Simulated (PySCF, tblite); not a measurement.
# N2H4: fragmentation of the cation

What do calculations give for the fragmentation of the cation of N2H4 (`NN`)?

Computed with tblite 0.8.0 and PySCF 2.14.0 and routines of our own; the level stands in each step. Atoms count from 0.

## 1. The system as given

6 atoms, charge 0, multiplicity 1; geometry from: start built from the parent or by distance geometry.

## 2. Relaxing the molecule with GFN2-xTB

What the job is given:

```
{"job": {"kind": "relax", "xc": "GFN2-xTB", "basis": "xTB"}, "charge": 0, "multiplicity": 1}
N     -0.681500    -0.097600     0.322600
N      0.674800     0.068300     0.303300
H     -1.092300     0.796300    -0.025600
H     -1.014900    -0.847700    -0.315000
H      1.169900    -0.786200    -0.033800
H      0.950300     0.870800    -0.294700
```

Run with:

```sh
$ OMP_NUM_THREADS=1 python redox_run.py task.json out
```

One launch serves the whole session: the jobs run in the order shown.

Output:

```text
step      E/eV     max force
  0    -212.33731    3.496
  1    -212.48056    0.725
  2    -212.49207    0.383
  3    -212.50122    0.318
  4    -212.51170    0.400
  5    -212.51894    0.329
  6    -212.52406    0.255
  7    -212.52988    0.299
  8    -212.54152    0.445
  9    -212.55874    0.608
 10    -212.57179    0.521
 11    -212.59693    0.485
 12    -212.61648    0.551
 13    -212.63978    0.858
 14    -212.65812    0.690
 15    -212.67731    0.561
 16    -212.69779    0.553
 17    -212.70980    0.378
 18    -212.71697    0.233
 19    -212.71866    0.229
 20    -212.71977    0.165
 21    -212.72075    0.085
 22    -212.72146    0.065
 23    -212.72178    0.054
 24    -212.72204    0.056
 25    -212.72226    0.045
 26    -212.72235    0.018
 27    -212.72237    0.010
 28    -212.72238    0.007
```

Step by step:

```
step  energy from step 0 (eV)  largest force (eV/Å)
   0                   0.0000                3.4955
   1                  -0.1432                0.7250
   2                  -0.1548                0.3830
   3                  -0.1639                0.3178
   4                  -0.1744                0.3997
   5                  -0.1816                0.3287
   6                  -0.1867                0.2545
   7                  -0.1926                0.2988
   8                  -0.2042                0.4448
   9                  -0.2214                0.6081
  10                  -0.2345                0.5212
  11                  -0.2596                0.4851
  12                  -0.2792                0.5512
  13                  -0.3025                0.8577
  14                  -0.3208                0.6902
  15                  -0.3400                0.5614
  16                  -0.3605                0.5527
  17                  -0.3725                0.3782
  18                  -0.3797                0.2330
  19                  -0.3813                0.2286
  20                  -0.3825                0.1655
  21                  -0.3834                0.0847
  22                  -0.3842                0.0652
  23                  -0.3845                0.0543
  24                  -0.3847                0.0565
  25                  -0.3850                0.0453
  26                  -0.3850                0.0183
  27                  -0.3851                0.0097
  28                  -0.3851                0.0066
```

Distances of close pairs at the start and the end, largest changes first:

```
 bond  before (Å)  after (Å)  change (Å)
N0–N1       1.367      1.425      +0.059
N1–H4       1.044      1.016      -0.028
N0–H2       1.044      1.016      -0.028
N0–H3       1.039      1.022      -0.018
N1–H5       1.038      1.022      -0.016
```

The next job starts from the end point, and lists it.

## 3. Harmonic vibrations with GFN2-xTB

What the job is given:

```
{"job": {"kind": "ir", "xc": "GFN2-xTB", "basis": "xTB"}, "charge": 0, "multiplicity": 1}
N     -0.691215    -0.183292     0.219755
N      0.688077     0.175741     0.241768
H     -1.232672     0.656477     0.403105
H     -0.989831    -0.565888    -0.679376
H      1.224808    -0.670721     0.407006
H      1.007078     0.591663    -0.635407
```

Output:

```text
mode    cm-1     km/mol
  1     356.0     45.78
  2     911.5    104.80
  3     994.6    136.18
  4    1144.7      2.36
  5    1205.7     19.43
  6    1263.0     13.76
  7    1551.7     14.36
  8    1571.0     18.22
  9    3253.2     64.87
 10    3268.9     14.95
 11    3375.1      4.92
 12    3382.5      9.54
ZPE 133.252  H(298)-E 144.485  G(298)-E 75.436 kJ/mol  S 231.59 J/(mol K)
```

The strongest bands and the atoms that carry them (share of the mass-weighted mode):

```
cm⁻¹  km/mol                               atoms
 356    45.8  H4 26 %, H2 26 %, H3 22 %, H5 22 %
 912   104.8  N1 21 %, N0 21 %, H5 20 %, H3 19 %
 995   136.2                    H2 35 %, H4 35 %
1206    19.4  H3 25 %, H5 24 %, H2 15 %, H4 15 %
1552    14.4  H5 29 %, H3 27 %, H4 19 %, H2 17 %
1571    18.2  H2 30 %, H4 28 %, H3 19 %, H5 18 %
3253    64.9                    H5 51 %, H3 43 %
3269    14.9                    H3 50 %, H5 42 %
```

## 4. Relaxing the molecule at PBE0-D3(BJ)/def2-SVP

The job, as its differences from that of step 3:

```diff
@@ -1,2 +1,2 @@
-{"job": {"kind": "ir", "xc": "GFN2-xTB", "basis": "xTB"}, "charge": 0, "multiplicity": 1}
+{"job": {"xc": "PBE0", "basis": "def2-SVP", "d3": "d3bj", "grid": 1, "kind": "geom"}, "charge": 0, "multiplicity": 1}
 N     -0.691215    -0.183292     0.219755
```

Output:

```text
step   0  E = -111.65064568  max force = 0.014042
step   1  E = -111.64862004  max force = 0.022534
step   2  E = -111.65018238  max force = 0.010280
step   3  E = -111.65100629  max force = 0.004075
step   4  E = -111.65116637  max force = 0.001577
step   5  E = -111.65122208  max force = 0.001284
step   6  E = -111.65123724  max force = 0.000598
step   7  E = -111.65124050  max force = 0.000201
optimisation converged
```

It took 3.8 s on 1 thread of Arm Neoverse V1, shared host.

The steps of the relaxation: (the energy doesn't fall at every step)

```
step  energy from step 0 (eV)  largest force component (eV/Å)
   0                   0.0000                          0.7221
   1                   0.0551                          1.1587
   2                   0.0126                          0.5286
   3                  -0.0098                          0.2095
   4                  -0.0142                          0.0811
   5                  -0.0157                          0.0660
   6                  -0.0161                          0.0308
   7                  -0.0162                          0.0103
```

Close pairs (by a distance rule), those that changed most:

```
 bond  before (Å)  after (Å)  change (Å)
N0–N1       1.425      1.402      -0.023
N1–H4       1.016      1.017      +0.001
N0–H2       1.016      1.017      +0.001
N1–H5       1.022      1.021      -0.001
N0–H3       1.022      1.021      -0.001
```

The end geometry stands in the next job.

```
                         at the end point                  value
  point group (found at 0.08 Å tolerance)                     C2
rotational constants (GHz, main isotopes)  146.1, 24.996, 24.950
                        dipole moment (D)                   2.02
```

## 5. Harmonic vibrations (N₂H₄): PBE0-D3(BJ)/def2-SVP

What the job is given:

```
{"job": {"xc": "PBE0", "basis": "def2-SVP", "d3": "d3bj", "grid": 2, "kind": "hessian"}, "charge": 0, "multiplicity": 1}
N      0.541370    -0.427655     0.247175
N     -0.539531     0.462981     0.177760
H      0.203706    -1.334289     0.560684
H      1.010997    -0.568330    -0.648480
H     -0.202234     1.407059     0.348773
H     -1.008263     0.464329    -0.729341
```

Output:

```text
coarse grid: 4608 points
cycle   1  E = -111.6223302730  dE =  8.033e-02  |g| = 3.181e-01  |ddm| = 2.219e+00
cycle   2  E = -111.6225420141  dE = -2.117e-04  |g| = 3.263e-01  |ddm| = 5.315e-01
cycle   3  E = -111.6455902590  dE = -2.305e-02  |g| = 3.892e-02  |ddm| = 2.720e-01
cycle   4  E = -111.6458917216  dE = -3.015e-04  |g| = 3.499e-03  |ddm| = 3.340e-02
cycle   5  E = -111.6458943985  dE = -2.677e-06  |g| = 5.156e-04  |ddm| = 3.832e-03
final grid: 43472 points
cycle   6  E = -111.6512414216  dE = -8.079e-06  |g| = 6.303e-03  |ddm| = 1.125e-02
cycle   7  E = -111.6512377553  dE =  3.666e-06  |g| = 7.575e-03  |ddm| = 1.065e-02
cycle   8  E = -111.6512502278  dE = -1.247e-05  |g| = 1.608e-04  |ddm| = 5.775e-03
cycle   9  E = -111.6512502328  dE = -5.039e-09  |g| = 1.938e-05  |ddm| = 1.555e-04
cycle  10  E = -111.6512502329  dE = -1.194e-10  |g| = 6.222e-06  |ddm| = 3.626e-05
cycle  11  E = -111.6512502329  dE = -7.134e-12  |g| = 2.298e-06  |ddm| = 5.605e-06
converged SCF energy = -111.6512502329

mode    cm-1
  1     484.7
  2     785.8
  3     943.7
  4    1178.7
  5    1305.4
  6    1336.2
  7    1668.8
  8    1681.6
  9    3482.5
 10    3489.3
 11    3595.6
 12    3600.9
ZPE 140.880  H(298)-E 151.866  G(298)-E 83.352 kJ/mol  S 229.80 J/(mol K)
```

Wall time 8.7 s (1 thread of Arm Neoverse V1, shared host); peak memory 0.62 GiB.

Zero-point energy 140.88 kJ/mol (xTB gave 133.25).

## 6. Geometry optimisation with GFN2-xTB

This step treats N₂H₄+ (doublet), labelled `N[NH2+]` (the label fixes atoms and charge, not where charge and spin sit).

What the job is given:

```
{"job": {"kind": "relax", "xc": "GFN2-xTB", "basis": "xTB"}, "charge": 1, "multiplicity": 2}
N      0.557600    -0.433800     0.241900
N     -0.550300     0.471600     0.154700
H      0.221200    -1.341900     0.563900
H      1.008500    -0.553700    -0.669100
H     -0.205500     1.403200     0.360100
H     -1.019300     0.462600    -0.738100
```

Output:

```text
step      E/eV     max force
  0    -198.20870    3.314
  1    -198.39958    1.170
  2    -198.45036    0.927
  3    -198.56528    0.903
  4    -198.76790    1.378
  5    -198.83712    1.942
  6    -198.95593    1.073
  7    -199.13822    1.551
  8    -199.47762    1.188
  9    -199.61456    1.461
 10    -199.64382    1.170
 11    -199.66799    0.836
 12    -199.68053    0.453
 13    -199.70585    0.590
 14    -199.73699    1.010
 15    -199.75655    0.731
 16    -199.76946    0.358
 17    -199.77728    0.279
 18    -199.78293    0.302
 19    -199.78453    0.126
 20    -199.78474    0.027
 21    -199.78479    0.036
 22    -199.78482    0.025
 23    -199.78484    0.012
 24    -199.78484    0.007
```

Step by step:

```
step  energy from step 0 (eV)  largest force (eV/Å)
   0                   0.0000                3.3139
   1                  -0.1909                1.1703
   2                  -0.2417                0.9267
   3                  -0.3566                0.9034
   4                  -0.5592                1.3784
   5                  -0.6284                1.9424
   6                  -0.7472                1.0733
   7                  -0.9295                1.5509
   8                  -1.2689                1.1878
   9                  -1.4059                1.4614
  10                  -1.4351                1.1699
  11                  -1.4593                0.8362
  12                  -1.4718                0.4533
  13                  -1.4972                0.5896
  14                  -1.5283                1.0096
  15                  -1.5479                0.7311
  16                  -1.5608                0.3581
  17                  -1.5686                0.2789
  18                  -1.5742                0.3021
  19                  -1.5758                0.1265
  20                  -1.5760                0.0268
  21                  -1.5761                0.0356
  22                  -1.5761                0.0250
  23                  -1.5761                0.0116
  24                  -1.5761                0.0069
```

Distances of close pairs at the start and the end, largest changes first:

```
 bond  before (Å)  after (Å)  change (Å)
N0–N1       1.433      1.316      -0.118
N0–H3       1.024      1.016      -0.008
N1–H5       1.009      1.016      +0.007
N0–H2       1.021      1.015      -0.005
N1–H4       1.014      1.015      +0.001
```

The next job starts from the end point, and lists it.

## 7. Harmonic vibrations with GFN2-xTB

What the job is given:

```
{"job": {"kind": "ir", "xc": "GFN2-xTB", "basis": "xTB"}, "charge": 1, "multiplicity": 2}
N      0.383610    -0.533024     0.024370
N     -0.379618     0.535719    -0.053046
H      0.727617    -0.841071     0.928749
H      0.715703    -0.976567    -0.826645
H     -0.713106     0.978273     0.797840
H     -0.721916     0.844745    -0.957846
```

Output:

```text
mode    cm-1     km/mol
  1     162.8      0.00
  2     490.5    641.04
  3     494.4      4.79
  4     914.8     45.99
  5    1185.0      0.00
  6    1334.6    141.92
  7    1362.2      0.00
  8    1489.3      0.00
  9    3334.7    185.53
 10    3347.4      0.03
 11    3378.2      0.03
 12    3404.8    287.63
ZPE 125.002  H(298)-E 137.998  G(298)-E 64.363 kJ/mol  S 246.97 J/(mol K)
```

The strongest bands and the atoms that carry them (share of the mass-weighted mode):

```
cm⁻¹  km/mol                               atoms
 490   641.0  H3 25 %, H4 25 %, H2 19 %, H5 19 %
 494     4.8  H5 28 %, H2 28 %, H3 22 %, H4 22 %
 915    46.0  H4 24 %, H2 24 %, H3 24 %, H5 24 %
1335   141.9  H5 23 %, H3 23 %, H4 23 %, H2 23 %
3335   185.5  H5 25 %, H3 24 %, H4 24 %, H2 23 %
3405   287.6  H4 23 %, H2 23 %, H3 22 %, H5 22 %
```

## 8. Relaxing the molecule at PBE0-D3(BJ)/def2-SVP

This step treats N₂H₄+ (doublet), labelled `N[NH2+]` (the label fixes atoms and charge, not where charge and spin sit).

The job, as its differences from that of step 7:

```diff
@@ -1,2 +1,2 @@
-{"job": {"kind": "ir", "xc": "GFN2-xTB", "basis": "xTB"}, "charge": 1, "multiplicity": 2}
+{"job": {"xc": "PBE0", "basis": "def2-SVP", "d3": "d3bj", "grid": 1, "kind": "geom"}, "charge": 1, "multiplicity": 2}
 N      0.383610    -0.533024     0.024370
```

Output:

```text
step   0  E = -111.37728679  max force = 0.018108
step   1  E = -111.37762999  max force = 0.001814
step   2  E = -111.37764514  max force = 0.001002
step   3  E = -111.37768456  max force = 0.000204
step   4  E = -111.37768492  max force = 0.000160
optimisation converged
```

Run time: 3.3 s. Hardware: 1 thread of Arm Neoverse V1, shared host.

The steps of the relaxation:

```
step  energy from step 0 (eV)  largest force component (eV/Å)
   0                   0.0000                          0.9312
   1                  -0.0093                          0.0933
   2                  -0.0098                          0.0515
   3                  -0.0108                          0.0105
   4                  -0.0108                          0.0082
```

Distances of close pairs at the start and the end, largest changes first:

```
 bond  before (Å)  after (Å)  change (Å)
N0–N1       1.316      1.299      -0.016
N1–H4       1.015      1.020      +0.005
N0–H2       1.015      1.020      +0.005
N0–H3       1.016      1.020      +0.004
N1–H5       1.016      1.020      +0.004
```

The final coordinates are the input of the step that follows.

```
                         at the end point                  value
  point group (found at 0.08 Å tolerance)                    D2h
rotational constants (GHz, main isotopes)  159.7, 29.375, 24.824
                                     ⟨S²⟩                  0.754
```

## 9. Harmonic vibrations (N₂H₄+ (doublet), N[NH2+]): PBE0-D3(BJ)/def2-SVP

What the job is given:

```
{"job": {"xc": "PBE0", "basis": "def2-SVP", "d3": "d3bj", "grid": 2, "kind": "hessian"}, "charge": 1, "multiplicity": 2}
N      0.543540    -0.356922     0.011518
N     -0.539350     0.359533    -0.040397
H      0.944236    -0.600728     0.917236
H      0.937090    -0.740253    -0.847844
H     -0.933162     0.742642     0.818966
H     -0.939988     0.603772    -0.946043
```

Output:

```text
coarse grid: 4608 points
cycle   1  E = -111.3611308825  dE =  4.764e-01  |g| = 1.386e-01  |ddm| = 1.610e+00
cycle   2  E = -111.3684134017  dE = -7.283e-03  |g| = 1.005e-01  |ddm| = 2.167e-01
cycle   3  E = -111.3725564039  dE = -4.143e-03  |g| = 2.152e-02  |ddm| = 8.153e-02
cycle   4  E = -111.3727845467  dE = -2.281e-04  |g| = 2.497e-03  |ddm| = 1.918e-02
cycle   5  E = -111.3727911941  dE = -6.647e-06  |g| = 7.442e-04  |ddm| = 3.816e-03
final grid: 43472 points
cycle   6  E = -111.3776862217  dE = -1.190e-05  |g| = 3.456e-03  |ddm| = 6.765e-03
cycle   7  E = -111.3776863974  dE = -1.757e-07  |g| = 3.490e-03  |ddm| = 5.054e-03
cycle   8  E = -111.3776916707  dE = -5.273e-06  |g| = 1.174e-04  |ddm| = 2.433e-03
cycle   9  E = -111.3776916837  dE = -1.301e-08  |g| = 4.456e-05  |ddm| = 1.504e-04
cycle  10  E = -111.3776916858  dE = -2.112e-09  |g| = 1.021e-05  |ddm| = 7.381e-05
cycle  11  E = -111.3776916858  dE = -2.237e-11  |g| = 1.143e-05  |ddm| = 1.553e-05
cycle  12  E = -111.3776916859  dE = -5.429e-11  |g| = 4.022e-07  |ddm| = 7.428e-06
converged SCF energy = -111.3776916859

mode    cm-1
  1     174.2
  2     490.4
  3     577.9
  4    1025.3
  5    1385.8
  6    1481.9
  7    1588.1
  8    1698.7
  9    3529.1
 10    3553.7
 11    3668.6
 12    3684.1
ZPE 136.720  H(298)-E 149.414  G(298)-E 78.034 kJ/mol  S 239.41 J/(mol K)
```

Run time: 17 s. Hardware: 1 thread of Arm Neoverse V1, shared host; peak memory 0.72 GiB.

Zero-point energy 136.72 kJ/mol (xTB gave 125.00).

## 10. Single point (N2H4): wB97X-D3(BJ)/def2-TZVP

Geometry: PBE0-D3(BJ)/def2-SVP.

What the job is given:

```
{"job": {"kind": "sp", "xc": "wB97X", "basis": "def2-TZVP", "d3": "d3bj", "grid": 2}, "charge": 0, "multiplicity": 1}
N      0.541370    -0.427655     0.247175
N     -0.539531     0.462981     0.177760
H      0.203706    -1.334289     0.560684
H      1.010997    -0.568330    -0.648480
H     -0.202234     1.407059     0.348773
H     -1.008263     0.464329    -0.729341
```

Output:

```text
coarse grid: 4608 points
cycle   1  E = -111.9412051820  dE =  5.356e-02  |g| = 2.883e-01  |ddm| = 1.565e+00
cycle   2  E = -111.9569832269  dE = -1.578e-02  |g| = 1.637e-01  |ddm| = 3.753e-01
cycle   3  E = -111.9616984815  dE = -4.715e-03  |g| = 3.991e-02  |ddm| = 1.001e-01
cycle   4  E = -111.9620290696  dE = -3.306e-04  |g| = 8.080e-03  |ddm| = 3.265e-02
cycle   5  E = -111.9620522892  dE = -2.322e-05  |g| = 1.381e-03  |ddm| = 1.410e-02
cycle   6  E = -111.9620535338  dE = -1.245e-06  |g| = 3.277e-04  |ddm| = 4.267e-03
final grid: 43472 points
cycle   7  E = -111.9523754241  dE = -2.037e-05  |g| = 2.477e-03  |ddm| = 1.133e-02
cycle   8  E = -111.9523761532  dE = -7.291e-07  |g| = 1.990e-03  |ddm| = 2.685e-03
cycle   9  E = -111.9523769081  dE = -7.549e-07  |g| = 2.057e-04  |ddm| = 1.099e-03
cycle  10  E = -111.9523769357  dE = -2.762e-08  |g| = 5.473e-05  |ddm| = 4.298e-04
cycle  11  E = -111.9523769385  dE = -2.782e-09  |g| = 1.616e-05  |ddm| = 1.909e-04
converged SCF energy = -111.9523769385
```

Run time: 1 s. Hardware: 1 thread of Arm Neoverse V1, shared host.

## 11. Single point (N₂H₄+ (doublet)): wB97X-D3(BJ)/def2-TZVP

Geometry: PBE0-D3(BJ)/def2-SVP, that of another charge or spin state.

What the job is given:

```
{"job": {"kind": "sp", "xc": "wB97X", "basis": "def2-TZVP", "d3": "d3bj", "grid": 2}, "charge": 1, "multiplicity": 2}
N      0.541370    -0.427655     0.247175
N     -0.539531     0.462981     0.177760
H      0.203706    -1.334289     0.560684
H      1.010997    -0.568330    -0.648480
H     -0.202234     1.407059     0.348773
H     -1.008263     0.464329    -0.729341
```

Output:

```text
final grid: 43472 points
cycle   1  E = -111.5824049289  dE = -2.679e-09  |g| = 2.476e-05  |ddm| = 4.971e-05
converged SCF energy = -111.5824049289
```

It took 5 s on 1 thread of Arm Neoverse V1, shared host.

## 12. Single point (N2H4): wB97X-D3(BJ)/def2-TZVP

Geometry: PBE0-D3(BJ)/def2-SVP, that of another charge or spin state.

What the job is given:

```
{"job": {"kind": "sp", "xc": "wB97X", "basis": "def2-TZVP", "d3": "d3bj", "grid": 2}, "charge": 0, "multiplicity": 1}
N      0.543540    -0.356922     0.011518
N     -0.539350     0.359533    -0.040397
H      0.944236    -0.600728     0.917236
H      0.937090    -0.740253    -0.847844
H     -0.933162     0.742642     0.818966
H     -0.939988     0.603772    -0.946043
```

Output:

```text
coarse grid: 4608 points
cycle   1  E = -111.8839600201  dE =  2.674e-01  |g| = 2.911e-01  |ddm| = 1.733e+00
cycle   2  E = -111.8942174979  dE = -1.026e-02  |g| = 2.306e-01  |ddm| = 4.179e-01
cycle   3  E = -111.9041847393  dE = -9.967e-03  |g| = 2.595e-02  |ddm| = 1.417e-01
cycle   4  E = -111.9043676603  dE = -1.829e-04  |g| = 4.177e-03  |ddm| = 3.872e-02
cycle   5  E = -111.9043767720  dE = -9.112e-06  |g| = 8.809e-04  |ddm| = 1.143e-02
final grid: 43472 points
cycle   6  E = -111.8954178301  dE = -1.782e-05  |g| = 1.951e-03  |ddm| = 8.466e-03
cycle   7  E = -111.8954182905  dE = -4.603e-07  |g| = 1.597e-03  |ddm| = 2.981e-03
cycle   8  E = -111.8954187670  dE = -4.766e-07  |g| = 1.727e-04  |ddm| = 9.539e-04
cycle   9  E = -111.8954187881  dE = -2.105e-08  |g| = 4.902e-05  |ddm| = 6.603e-04
cycle  10  E = -111.8954187917  dE = -3.613e-09  |g| = 2.126e-05  |ddm| = 3.399e-04
converged SCF energy = -111.8954187917
```

Run time: 1.1 s. Hardware: 1 thread of Arm Neoverse V1, shared host.

## 13. Single point (N₂H₄+ (doublet), N[NH2+]): wB97X-D3(BJ)/def2-TZVP

Geometry: PBE0-D3(BJ)/def2-SVP.

What the job is given:

```
{"job": {"kind": "sp", "xc": "wB97X", "basis": "def2-TZVP", "d3": "d3bj", "grid": 2}, "charge": 1, "multiplicity": 2}
N      0.543540    -0.356922     0.011518
N     -0.539350     0.359533    -0.040397
H      0.944236    -0.600728     0.917236
H      0.937090    -0.740253    -0.847844
H     -0.933162     0.742642     0.818966
H     -0.939988     0.603772    -0.946043
```

Output:

```text
final grid: 43472 points
cycle   1  E = -111.6367322594  dE = -3.247e-02  |g| = 2.646e-01  |ddm| = 3.950e-01
cycle   2  E = -111.6485279471  dE = -1.180e-02  |g| = 1.895e-01  |ddm| = 2.015e-01
cycle   3  E = -111.6620936117  dE = -1.357e-02  |g| = 5.827e-03  |ddm| = 9.408e-02
cycle   4  E = -111.6621249801  dE = -3.137e-05  |g| = 1.575e-03  |ddm| = 8.473e-03
cycle   5  E = -111.6621280266  dE = -3.047e-06  |g| = 4.179e-04  |ddm| = 2.682e-03
cycle   6  E = -111.6621282392  dE = -2.126e-07  |g| = 8.665e-05  |ddm| = 6.367e-04
cycle   7  E = -111.6621282494  dE = -1.023e-08  |g| = 1.751e-05  |ddm| = 1.424e-04
cycle   8  E = -111.6621282497  dE = -2.506e-10  |g| = 1.270e-05  |ddm| = 2.526e-05
converged SCF energy = -111.6621282497
```

Wall time 1.9 s (1 thread of Arm Neoverse V1, shared host).

(Part 1 of 2 ends here.)
